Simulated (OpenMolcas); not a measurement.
**triplet [CH3]+: a chain of runs**

Aim: a series of 9 runs (ROHF/6-31G, CASSCF(6,7)/6-31G, CASPT2(6,7)/6-31G, CASPT2[IPEA 0](6,7)/6-31G, SC-NEVPT2(6,7)/6-31G, PC-NEVPT2(6,7)/6-31G, MC-PDFT[tPBE](6,7)/6-31G, MRCI(6,7)/6-31G, and more) of triplet [CH3]+. 

The results are computed with OpenMolcas 26.06.

**1. The structure to begin with**

The species is [CH3]+ (4 atoms), meant as a triplet with charge +1. SMILES of the parent species: `[CH3+]`. The coordinates come from a GFN2-xTB relaxation. That shape belongs to the parent species and isn't relaxed for this state.

Bond lengths: C1–H2 1.103 Å, C1–H3 1.103 Å, C1–H4 1.103 Å. Angles: H2–C1–H3 119.9°, H2–C1–H4 120.1°, H3–C1–H4 120.0°.

**2. The energy at ROHF/6-31G (run 1)**

step1.inp

```
&gateway
baslib
$CurrDir
coord
4
angstrom
C        0.000420      -0.000440      -0.000010
H        0.271950       0.604130       0.882170
H       -1.001660       0.102540      -0.449280
H        0.729290      -0.706230      -0.432890
basis
6-31G
group
NoSym
&seward
&scf
uhf
charge
1
spin
3
prorbitals
1 1
&rasscf
fileorb
$Project.UnaOrb
spin
3
nactel
2 0 0
inactive
3
ras2
2
outorbitals
Canonical
orblisting
Nothing
```

The basis set 6-31G is read from a file made from the Basis Set Exchange's data (not shown).

Launch:

```bash
$ export MOLCAS_MEM=1860
$ pymolcas step1.inp > step1.log
```

Standard output:

```text
--- Start Module: gateway ---
[...]
--- Stop Module: gateway /rc=_RC_ALL_IS_WELL_ ---
[...]
      Basis functions           15
[...]
--- Start Module: scf ---
[...]
       Convergence after  83 Iterations
[...]
::    Total SCF energy                                -39.0349451311
[...]
      Total spin, S                                     1.0027253428
[...]
--- Stop Module: scf /rc=_RC_ALL_IS_WELL_ ---
[...]
--- Start Module: rasscf ---
[...]
      Number of active orbitals                  2
[...]
      Spin quantum number                      1.0
[...]
      Active orbitals                            2
[...]
      Number of CSFs                             1
[...]
      Number of root(s) required                 1
[...]
      Convergence after 13 iterations
[...]
      printout of CI-coefficients larger than  0.05 for root  1
      energy=     -39.031837
      conf/sym  11     Coeff  Weight
             1  uu   1.00000 1.00000
      Natural orbitals and occupation numbers for root  1
      sym 1:   1.000000   1.000000
      ************************************************************************************************************************
      *                                                    Final results                                                     *
[...]
::    RASSCF root number  1 Total energy:    -39.03183695
[...]
      Total electronic charge=    8.000000
      Total            charge=    1.000000
[...]
      Dipole Moment (debye):
      Origin of the operator (angstrom)=    0.0003   -0.0003   -0.0000
                   X= -8.3828E-01               Y=  9.6523E-02               Z= -3.6462E-01           Total=  9.1923E-01
      Center of Charge (angstrom)
[...]
--- Stop Module: rasscf /rc=_RC_ALL_IS_WELL_ ---
[...]
```

Wall time 2.1 s (1 thread of Intel Xeon 6975P-C (Granite Rapids), shared host); peak memory 0.37 GiB.

**3. A single-point energy at CASSCF(6,7)/6-31G (run 2)**

step2.input

```
* CH3 CASSCF

&gateway
  baslib=$CurrDir
  coord
  4
  angstrom
  C        0.000420      -0.000440      -0.000010
  H        0.271950       0.604130       0.882170
  H       -1.001660       0.102540      -0.449280
  H        0.729290      -0.706230      -0.432890
  basis=6-31G
  group=NoSym

&seward

&rasscf
  fileorb=$CurrDir/step1.RasOrb
  spin=3
  nactel=6 0 0
  inactive=1
  ras2=7
  orblisting=Nothing
  orbappear=Compact
```

The basis set 6-31G is read from a file made from the Basis Set Exchange's data (not shown).

Launch:

```bash
$ export MOLCAS_MEM=1860
$ pymolcas step2.input > step2.log
```

Standard output:

```text
--- Start Module: gateway ---
[...]
--- Stop Module: gateway /rc=_RC_ALL_IS_WELL_ ---
--- Start Module: seward ---
[...]
      Basis functions           15
--- Stop Module: seward /rc=_RC_ALL_IS_WELL_ ---
--- Start Module: rasscf ---
[...]
      Number of active orbitals                  7
[...]
      Spin quantum number                      1.0
[...]
      Active orbitals                            7
[...]
      Number of CSFs                           588
[...]
      Number of root(s) required                 1
[...]
      Convergence after 13 iterations
[...]
      printout of CI-coefficients larger than  0.05 for root  1
      energy=     -39.083353
      conf/sym  1111111     Coeff  Weight
             1  22uu000   0.98287 0.96604
            25  202uu00  -0.05164 0.00267
            37  u2udu00  -0.06131 0.00376
           192  20uu002  -0.06457 0.00417
           199  uduuu0d  -0.05674 0.00322
      Natural orbitals and occupation numbers for root  1
      sym 1:   1.976371   1.968765   1.001496   1.000000   0.023718   0.008585   0.021065
      ************************************************************************************************************************
      *                                                    Final results                                                     *
[...]
::    RASSCF root number  1 Total energy:    -39.08335341
[...]
      Total electronic charge=    8.000000
      Total            charge=    1.000000
[...]
      Dipole Moment (debye):
      Origin of the operator (angstrom)=    0.0003   -0.0003   -0.0000
                   X= -7.6648E-01               Y=  1.5393E-01               Z= -2.5444E-01           Total=  8.2215E-01
      Center of Charge (angstrom)
[...]
--- Stop Module: rasscf /rc=_RC_ALL_IS_WELL_ ---
[...]
```

Wall time 1.2 s (1 thread of Intel Xeon 6975P-C (Granite Rapids), shared host); peak memory 0.37 GiB.

Runs 3 to 4 aren't shown in full; the table further down has their settings and results.

**4. The energy at SC-NEVPT2(6,7)/6-31G (run 5)**

step5.input

```
* CH3 NEVPT2

&GATEWAY
  BASLIB=$CurrDir
  COORD
  4
  angstrom
  C        0.000420      -0.000440      -0.000010
  H        0.271950       0.604130       0.882170
  H       -1.001660       0.102540      -0.449280
  H        0.729290      -0.706230      -0.432890
  BASIS=6-31G
  GROUP=NoSym

&SEWARD

&RASSCF
  FILEORB=$CurrDir/step2.RasOrb
  SPIN=3
  NACTEL=6 0 0
  INACTIVE=1
  RAS2=7
  ORBLISTING=Nothing
  ORBAPPEAR=Compact

&CASPT2
  SC-NEVPT2
  FROZEN=1
```

The basis set 6-31G is read from a file made from the Basis Set Exchange's data (not shown).

Launch:

```bash
$ export MOLCAS_MEM=1860
$ pymolcas step5.input > step5.log
```

Standard output:

```text
--- Start Module: gateway ---
[...]
--- Stop Module: gateway /rc=_RC_ALL_IS_WELL_ ---
[...]
      Basis functions           15
[...]
      Number of active orbitals                  7
[...]
      Spin quantum number                      1.0
[...]
      Active orbitals                            7
[...]
      Number of CSFs                           588
[...]
      Number of root(s) required                 1
[...]
      Convergence after  7 iterations
[...]
      printout of CI-coefficients larger than  0.05 for root  1
      energy=     -39.083353
      conf/sym  1111111     Coeff  Weight
             1  22uu000  -0.98287 0.96604
            25  202uu00   0.05181 0.00268
            37  u2udu00   0.06135 0.00376
           192  20uu002   0.06464 0.00418
           199  uduuu0d   0.05688 0.00324
      Natural orbitals and occupation numbers for root  1
      sym 1:   1.976371   1.968763   1.001505   1.000000   0.023712   0.008578   0.021070
      ************************************************************************************************************************
      *                                                    Final results                                                     *
[...]
::    RASSCF root number  1 Total energy:    -39.08335338
[...]
      Total electronic charge=    8.000000
      Total            charge=    1.000000
[...]
      Dipole Moment (debye):
      Origin of the operator (angstrom)=    0.0003   -0.0003   -0.0000
                   X= -7.6602E-01               Y=  1.5023E-01               Z= -2.5864E-01           Total=  8.2235E-01
      Center of Charge (angstrom)
[...]
      E2 (Variational):          -0.0222801712
[...]
      E2 (Variational):          -0.0215689896
      Total energy:             -39.1049223730
[...]
      Reference weight:           0.99182
[...]
::    SC-NEVPT2 Root  1     Total energy:    -39.10492237
[...]
```

Run time: 1.4 s. Hardware: 1 thread of Intel Xeon 6975P-C (Granite Rapids), shared host; peak memory 0.37 GiB.

Runs 6 to 8 aren't shown in full; the table further down has their settings and results.

**5. A single-point energy at MRACPF(6,7)/6-31G (run 9)**

step9.input

```
* CH3 MR-ACPF
>>> EXPORT MOLCAS_PRINT=2
&GATEWAY
BASLIB
$CurrDir
COORD
4
angstrom
C        0.000420      -0.000440      -0.000010
H        0.271950       0.604130       0.882170
H       -1.001660       0.102540      -0.449280
H        0.729290      -0.706230      -0.432890
BASIS
6-31G
GROUP
NoSym
&SEWARD
&RASSCF
FILEORB
$CurrDir/step2.RasOrb
SPIN
3
NACTEL
6 0 0
INACTIVE
1
RAS2
7
ORBLISTING
Nothing
ORBAPPEAR
Compact
&MOTRA
LUMORB
FROZEN
1
&GUGA
ELECTRONS
6
SPIN
3
INACTIVE
0
ACTIVE
7
CIALL
1
&MRCI
ACPF
```

The basis set 6-31G is read from a file made from the Basis Set Exchange's data (not shown).

Launch:

```bash
$ export MOLCAS_MEM=1860
$ pymolcas step9.input > step9.log
```

Standard output:

```text
--- Start Module: gateway ---
[...]
      Basis functions           15
[...]
      Number of active orbitals                  7
[...]
      Spin quantum number                      1.0
[...]
      Active orbitals                            7
[...]
      Number of CSFs                           588
[...]
      Number of root(s) required                 1
[...]
      Convergence after  7 iterations
[...]
      printout of CI-coefficients larger than  0.05 for root  1
      energy=     -39.083353
      conf/sym  1111111     Coeff  Weight
             1  22uu000  -0.98287 0.96604
            25  202uu00   0.05181 0.00268
            37  u2udu00   0.06135 0.00376
           192  20uu002   0.06464 0.00418
           199  uduuu0d   0.05688 0.00324
      Natural orbitals and occupation numbers for root  1
      sym 1:   1.976371   1.968763   1.001505   1.000000   0.023712   0.008578   0.021070
      ************************************************************************************************************************
      *                                                    Final results                                                     *
[...]
::    RASSCF root number  1 Total energy:    -39.08335338
[...]
      Dipole Moment (debye):
      Origin of the operator (angstrom)=    0.0003   -0.0003   -0.0000
                   X= -7.6602E-01               Y=  1.5023E-01               Z= -2.5864E-01           Total=  8.2235E-01
      Center of Charge (angstrom)
[...]
       USE THE DEFAULT ACPF G-VALUE GFAC=  0.33333333333333331
[...]
    MR ACPF CALCULATION.
[...]
            REFERENCE CI ENERGY:   -39.08335339
[...]
        ACPF CORRELATION ENERGY:    -0.02816827
                    ACPF ENERGY:   -39.11152166
[...]
      Total electronic charge=    8.000000
      Total            charge=    1.000000
[...]
  ACPF State   1     Total energy:    -39.11152166
[...]
```

Wall time 2.5 s (1 thread of Intel Xeon 6975P-C (Granite Rapids), shared host); peak memory 0.37 GiB.

**6. All runs side by side**

| run | level | active rule | inactive | energy (Eh) | wall time |
| --- | --- | --- | --- | --- | --- |
| 1 | ROHF/6-31G | – | – | -39.031837 | 2.1 s |
| 2 | CASSCF(6,7)/6-31G | full valence | 1 | -39.083353 | 1.2 s |
| 3 | CASPT2(6,7)/6-31G | full valence | 1 | -39.106490 | 1.3 s |
| 4 | CASPT2[IPEA 0](6,7)/6-31G | full valence | 1 | -39.107450 | 1.3 s |
| 5 | SC-NEVPT2(6,7)/6-31G | full valence | 1 | -39.104922 | 1.4 s |
| 6 | PC-NEVPT2(6,7)/6-31G | full valence | 1 | -39.105634 | 1.4 s |
| 7 | MC-PDFT[tPBE](6,7)/6-31G | full valence | 1 | -39.219484 | 1.3 s |
| 8 | MRCI(6,7)/6-31G | full valence | 1 | -39.111242 | 2.4 s |
| 9 | MRACPF(6,7)/6-31G | full valence | 1 | -39.111522 | 2.5 s |

**7. Summary of results**

| quantity | value |
| --- | --- |
| run 9, MRACPF(6,7)/6-31G: total energy | -39.11152 Eh |

In words: Below the ROHF energy at the same shape and in the same basis (6-31G): CASSCF(6,7) -51.5 mEh; CASPT2(6,7) -74.7 mEh; CASPT2[IPEA 0](6,7) -75.6 mEh; SC-NEVPT2(6,7) -73.1 mEh; PC-NEVPT2(6,7) -73.8 mEh; MRCI(6,7) -79.4 mEh. Active-space methods hold only the correlation inside their space unless a perturbation or CI step follows. All runs together took 15 s, the longest 2.5 s.
